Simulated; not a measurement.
Compare A (`CC1(S)C=N1`) with its isomer B (`C=C=NCS`).

Computed with an electronic-structure code on PBE0-D4/def2-TZVP structures; ΔE is electronic, products minus reactants. CBS: MP2 limit from def2 TZ/QZ plus the TZ coupled-cluster correction, frozen cores. Functionals use def2-TZVPP. Each species was taken in one conformer, which may not be the lowest.

(1) Which is lower in electronic energy at CCSD(T)/CBS, and by how much? (Estimate.)

(2) Give E(B) − E(A) in kcal/mol with r2SCAN-D4, B2PLYP, ωB97M-V, PBE-D4, CCSD/def2-TZVPP, MP2/def2-TZVPP, PBE0-D4. (Estimate.)

Largest T1 diagnostic: 0.013.

Results:

(1) The calculation gave: B, by 8.7 kcal/mol.

(2) Computed: r2SCAN-D4 -12.1, B2PLYP -13.1, ωB97M-V -10.3, PBE-D4 -11.7, CCSD/def2-TZVPP -9.7, MP2/def2-TZVPP -6.9, PBE0-D4 -10.3. None reverses the order clearly.

From PBE to PBE0 (25 % exact exchange), in def2-TZVPP and without D4, E(B) − E(A) moves by +1.5 kcal/mol. The D4 term adds +1.1 kcal/mol with B3LYP and +0.5 kcal/mol with PBE0; it sums over pairs of atoms, weighted by their polarisabilities, and B3LYP, whose exchange is more repulsive, gets the larger term.

B3LYP here is the variant with VWN-RPA as its local correlation; programs differ in this.

Wall times of runs on species here (10 atoms): PBE-D4/def2-TZVPP single point (2 runs), 1.8 to 2.8 s each; CCSD(T)/def2-TZVPP single point (2 runs), 74 s to 1.7 min each. They ran on 4 threads of Arm Neoverse V1 or Arm Neoverse V2. The hosts were shared with other jobs. The program was a development build.
